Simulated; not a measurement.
**C5H12 (neopentane) at HF/6-31G(d) (spherical functions)**

Aim: the vertical ionisation energy of C5H12 (neopentane) at HF/6-31G* (spherical functions), from 2 runs. 

The calculation is run with an electronic-structure code.

34 further runs of the same task are left out: 1 that didn't finish, 33 set aside as unsound or not needed. Runs told in other sessions of the task aren't counted.

### Step 1. The structure to begin with

C5H12: 17 atoms, total charge 0, spin state singlet. SMILES: `CC(C)(C)C`. The shape is that of a PBE0-D4/def2-TZVP optimisation.

Bond lengths: C1–C2 1.526 Å, C2–C3 1.526 Å, C2–C4 1.526 Å, C2–C5 1.526 Å, C1–H6 1.094 Å, C1–H7 1.094 Å, C1–H8 1.094 Å, C3–H9 1.094 Å, C3–H10 1.094 Å, C3–H11 1.094 Å, C4–H12 1.094 Å, C4–H13 1.094 Å, C4–H14 1.094 Å, C5–H15 1.094 Å, C5–H16 1.094 Å, C5–H17 1.094 Å. Some angles: C1–C2–C3 109.5°, C1–C2–C4 109.5°, C1–C2–C5 109.5°, C3–C2–C4 109.5°, C3–C2–C5 109.5°, C4–C2–C5 109.5°, C2–C1–H6 111.1°, C2–C1–H7 111.0°, C2–C1–H8 111.0°, C2–C3–H9 111.0°.

### Step 2. The energy at HF/6-31G(d) (spherical functions)

File input.yaml:

```yaml
basis:
  gaussian: {orbitals: 6-31G_st_-spherical.json}
crystal:
  periodic: [false, false, false]
  atoms:
    - {symbol: C, position_ang: [-0.374850, 0.301000, -1.448340]}
    - {symbol: C, position_ang: [0.000010, 0.000010, 0.000010]}
    - {symbol: C, position_ang: [1.416690, 0.497480, 0.272700]}
    - {symbol: C, position_ang: [-0.065370, -1.505630, 0.240090]}
    - {symbol: C, position_ang: [-0.976470, 0.707160, 0.935560]}
    - {symbol: H, position_ang: [-0.335080, 1.375390, -1.649300]}
    - {symbol: H, position_ang: [0.309310, -0.195420, -2.142440]}
    - {symbol: H, position_ang: [-1.388230, -0.044570, -1.671780]}
    - {symbol: H, position_ang: [1.712660, 0.293430, 1.305680]}
    - {symbol: H, position_ang: [1.492470, 1.576250, 0.109120]}
    - {symbol: H, position_ang: [2.138940, 0.006940, -0.386100]}
    - {symbol: H, position_ang: [0.198330, -1.750550, 1.272920]}
    - {symbol: H, position_ang: [0.626640, -2.038770, -0.418060]}
    - {symbol: H, position_ang: [-1.071600, -1.890270, 0.050780]}
    - {symbol: H, position_ang: [-0.730840, 0.508630, 1.982710]}
    - {symbol: H, position_ang: [-2.001950, 0.368790, 0.761790]}
    - {symbol: H, position_ang: [-0.950670, 1.790140, 0.784670]}
output: {orbitals: {seedname: orbitals}}
accuracy: high
hamiltonian: {xc: hf}
```

The basis set 6-31G* is read from a file made from the Basis Set Exchange's data (not shown).

Started as:

```console
$ dft run input.yaml --threads 1 --pin off --max-ram 3480MiB --events-out events.jsonl --progress --plain --runs-dir runs
```

The log of the run:

```text
Warning: RAYON_NUM_THREADS=1 ignored (pool sized by the plan → 1); use --threads N
Functional definition: HF
  name "HF"
  exchange = exact_x
  correlation = 0
2487 factors; integrals over basis functions are off by at most 3.3e-9 eV
mean field evaluation 1: about -5339.4287 eV, gradient 3.2e1 eV
mean field evaluation 2: about -5339.4251 eV, gradient 3.2e1 eV
mean field evaluation 4: about -5342.4360 eV, gradient 3.4e0 eV
mean field evaluation 8: about -5342.4699 eV, gradient 2.2e-5 eV
mean field -5342.46986184 eV, -196.3321461665 hartree, gradient 1.6e-8 eV, S^2 0.000000; 0 other end points of the search recorded, 0 dependent functions left out
reference -5342.46986184 eV, -196.3321461665 hartree; 21, 21 occupied and 73, 73 virtual orbitals, 2487 factors
Total energy: -5342.46986184 eV, -196.3321461665 hartree
```

It took 4.8 s on 1 thread of Arm Neoverse V2, shared host; peak memory 0.3 GiB.

### Step 3. The doublet cation, same level

File molecule.yaml:

```yaml
crystal:
  periodic: [false, false, false]
  atoms:
    - {symbol: C, position_ang: [-0.374850, 0.301000, -1.448340]}
    - {symbol: C, position_ang: [0.000010, 0.000010, 0.000010]}
    - {symbol: C, position_ang: [1.416690, 0.497480, 0.272700]}
    - {symbol: C, position_ang: [-0.065370, -1.505630, 0.240090]}
    - {symbol: C, position_ang: [-0.976470, 0.707160, 0.935560]}
    - {symbol: H, position_ang: [-0.335080, 1.375390, -1.649300]}
    - {symbol: H, position_ang: [0.309310, -0.195420, -2.142440]}
    - {symbol: H, position_ang: [-1.388230, -0.044570, -1.671780]}
    - {symbol: H, position_ang: [1.712660, 0.293430, 1.305680]}
    - {symbol: H, position_ang: [1.492470, 1.576250, 0.109120]}
    - {symbol: H, position_ang: [2.138940, 0.006940, -0.386100]}
    - {symbol: H, position_ang: [0.198330, -1.750550, 1.272920]}
    - {symbol: H, position_ang: [0.626640, -2.038770, -0.418060]}
    - {symbol: H, position_ang: [-1.071600, -1.890270, 0.050780]}
    - {symbol: H, position_ang: [-0.730840, 0.508630, 1.982710]}
    - {symbol: H, position_ang: [-2.001950, 0.368790, 0.761790]}
    - {symbol: H, position_ang: [-0.950670, 1.790140, 0.784670]}
basis:
  gaussian:
    orbitals: 6-31G_st_-spherical.json
total_charge: 1
magnetization:
  spin_polarized: true
  initial_magnetization: 1
hamiltonian:
  xc: hf
accuracy: high
output:
  orbitals: {seedname: orbitals}
```

The basis set 6-31G* is read from a file made from the Basis Set Exchange's data (not shown).

Started as:

```console
$ dft run molecule.yaml --threads 1 --pin off --max-ram 3480MiB --events-out events.jsonl --progress --plain --runs-dir runs
```

The log of the run, cut to the lines that bear on the results:

```text
Warning: RAYON_NUM_THREADS=1 ignored (pool sized by the plan → 1); use --threads N
[... 2 set-up lines as earlier in the session ...]
[...]
2487 factors; integrals over basis functions are off by at most 3.3e-9 eV
[...]
mean field -5331.79797448 eV, -195.9399615395 hartree, gradient 1.5e-8 eV, S^2 0.759611; 2 other end points of the search recorded, 0 dependent functions left out
reference -5331.79797448 eV, -195.9399615395 hartree; 21, 20 occupied and 73, 74 virtual orbitals, 2487 factors
Total energy: -5331.79797448 eV, -195.9399615395 hartree
```

Run time: 24 s. Hardware: 1 thread of Arm Neoverse V2, shared host; peak memory 0.38 GiB.

### Step 4. Outcome

Level: HF/6-31G* (spherical functions).

| quantity | value |
| --- | --- |
| singlet C5H12: total energy | -196.33215 Eh |
| singlet C5H12: HOMO energy | -12.30 eV |
| singlet C5H12: LUMO energy | 5.72 eV |
| singlet C5H12: HOMO–LUMO gap | 18.02 eV |
| doublet cation: total energy | -195.93996 Eh |
| doublet cation: HOMO energy (highest over α and β) | -18.32 eV |
| doublet cation: LUMO energy (lowest over α and β) | -8.90 eV |
| doublet cation: ⟨S²⟩ | 0.760 |
| vertical ionisation energy (to the doublet cation) | 10.672 eV |

**Reading.** The vertical ionisation energy comes to 10.67 eV (1030 kJ/mol). The negative HOMO energy of the first species, 12.30 eV, lies 1.63 eV above that difference.
